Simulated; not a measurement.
Compare A (`CCC1=NC1`) with its isomer B (`CC1=C(N)C1`).

Gas-phase electronic energies from the program, PBE0-D4/def2-TZVP geometries. CBS: MP2 limit from def2 TZ/QZ plus the TZ coupled-cluster correction, frozen cores. Functionals use def2-TZVPP. B3LYP here is the variant with VWN-RPA as its local correlation; programs differ in this. Each species was taken in one conformer, which may not be the lowest.

Question: Which is lower in electronic energy at CCSD(T)/CBS, and by how much? (An estimate is asked.)

Answer: Computed: A, by 10.4 kcal/mol.

Question: Give E(B) − E(A) in kcal/mol with CCSD(T)/def2-TZVPP, LDA (SPW92), CCSD/def2-TZVPP, PBE0-D4, CCSD(T)/def2-SVP, B3LYP, ωB97M-V. (Best estimate.)

Answer: the program gave: CCSD(T)/def2-TZVPP 11.8, LDA (SPW92) 1.6, CCSD/def2-TZVPP 11.4, PBE0-D4 6.3, CCSD(T)/def2-SVP 12.3, B3LYP 7.9, ωB97M-V 9.2. None reverses the order clearly.

Question: Does the order hold for the free energy at 298.15 K (harmonic terms from PBE0-D4)? (Estimate.)

Answer: the program gave: Yes: G(B) − G(A) = +10.4 kcal/mol, for one conformer each.

Largest T1 diagnostic: 0.011.

At CCSD(T), def2-SVP lies +1.9 kcal/mol from the extrapolated value and def2-TZVPP +1.3 kcal/mol. From r2SCAN to r2SCAN0 (25 % exact exchange), in def2-TZVPP and without D4, E(B) − E(A) moves by −0.8 kcal/mol.

Wall times of runs on species here (12 atoms): PBE0-D4/def2-TZVPP single point (2 runs), 2.1 to 2.6 s each; B97M-V/def2-TZVPP single point (2 runs), 5.5 to 9 s each; PBE0-D4/def2-TZVP relaxation (2 runs), 20 to 23 s each; PBE0-D4/def2-TZVP vibrational analysis (2 runs), 2.1 to 2.4 min each. They ran on 4 threads of Arm Neoverse V1 or Intel Xeon 6975P-C. The hosts were shared, so the times are rough. The program was a development build.
